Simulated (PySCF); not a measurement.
# SiNH4 (SMILES [NH][SiH3]) at UPBE/STO-3G

Aim: the energy change on altering one bond length of SiNH4 at UPBE/STO-3G, from 2 runs. Input form: a Python script.

Program for the calculation: PySCF 2.14.0.

8 further runs of the same task are left out: 8 set aside as unsound or not needed.

### Step 1. The structure to begin with

SiNH4: 6 atoms, total charge 0, spin state doublet. SMILES: `[NH][SiH3]`. The shape is that of a PBE0-D4/def2-TZVP optimisation.

Bond lengths: N1–Si2 1.753 Å, N1–H3 1.023 Å, Si2–H4 1.491 Å, Si2–H5 1.491 Å, Si2–H6 1.481 Å. Angles: N1–Si2–H4 110.8°, N1–Si2–H5 109.1°, N1–Si2–H6 109.3°, Si2–N1–H3 111.9°, H4–Si2–H5 108.6°, H4–Si2–H6 109.5°, H5–Si2–H6 109.5°.

### Step 2. The energy at UPBE/STO-3G

The input, input.py:

```python
# [NH][SiH3]
from pyscf import gto, dft

mol = gto.M(
    atom='''
N        0.592100      -0.835200       0.909500
Si      -0.203700       0.347600      -0.110000
H        0.922800      -1.640700       0.372700
H       -1.310600      -0.282300      -0.885500
H        0.789500       0.911800      -1.068900
H       -0.748100       1.434800       0.736200
''',
    spin=1,
    verbose=3,
    max_memory=1860,
    basis='sto-3g',
)

mf = dft.UKS(mol, xc='pbe')
mf.grids.level = 5
mf.conv_tol = 1e-10
mf.kernel()
if not mf.converged:
    mf = mf.newton().run(mf.mo_coeff, mf.mo_occ)

etot = mf.e_tot
print('E = %.10f Eh' % etot)
```

On the command line:

```sh
OMP_NUM_THREADS=1 python input.py
```

What it wrote:

```text
converged SCF energy = -342.243218452455  <S^2> = 0.75211574  2S+1 = 2.0021146
E = -342.2432184525 Eh
```

Run time: 4.5 s. Hardware: 1 thread of Intel Xeon Platinum 8375C at 2.90GHz (Ice Lake), shared host; peak memory 0.2 GiB.

### Step 3. The distorted shape

The input, run.py:

```python
from pyscf import gto, dft

mol = gto.M(
    atom='''
N        1.920353      -0.079336       1.840081
Si       1.124553       1.103464       0.820581
H        2.251053      -0.884836       1.303281
H       -1.310600      -0.282300      -0.885500
H        2.117753       1.667664      -0.138319
H        0.580153       2.190664       1.666781
''',
    max_memory=1860,
    basis='sto-3g',
    spin=1,
    verbose=3,
)

calc0 = dft.UKS(mol, xc='pbe')
calc0.conv_tol = 1e-10
calc0.grids.level = 5
calc0.kernel()
if not calc0.converged:
    calc0 = calc0.newton().run(calc0.mo_coeff, calc0.mo_occ)

energy = calc0.e_tot
print('E = %.10f Eh' % energy)
```

On the command line:

```sh
OMP_NUM_THREADS=1 python run.py
```

What it wrote:

```text
SCF not converged.
SCF energy = -342.084567905369 after 50 cycles  <S^2> = 0.82911574  2S+1 = 2.0776099
converged SCF energy = -342.085627498716  <S^2> = 0.93807249  2S+1 = 2.1799748
E = -342.0856274987 Eh
```

Run time: 40 s. Hardware: 1 thread of Intel Xeon Platinum 8375C at 2.90GHz (Ice Lake), shared host; peak memory 0.4 GiB.

### Step 4. Outcome

Level: UPBE/STO-3G.

| quantity | value |
| --- | --- |
| first shape: total energy | -342.24322 Eh |
| first shape: dipole moment | 1.49 D |
| first shape: HOMO energy (highest over α and β) | -2.52 eV |
| first shape: LUMO energy (lowest over α and β) | -0.65 eV |
| first shape: ⟨S²⟩ | 0.752 |
| distorted shape: total energy | -342.08563 Eh |
| distorted shape: dipole moment | 2.07 D |
| distorted shape: HOMO energy (highest over α and β) | -1.77 eV |
| distorted shape: LUMO energy (lowest over α and β) | -0.23 eV |
| distorted shape: ⟨S²⟩ | 0.938 |
| energy change with the Si2–H4 bond stretched from 1.491 to 3.280 Å | 4.288 eV |

What this shows: With the Si2–H4 bond stretched from 1.491 to 3.280 Å the energy rises by 4.29 eV (99 kcal/mol). The first shape isn't relaxed at this level, so the change isn't measured from a minimum. The minimal basis adds a large error of its own. ⟨S²⟩ (distorted shape) is 0.94 where a pure doublet has 0.75: the reference is spin-contaminated.
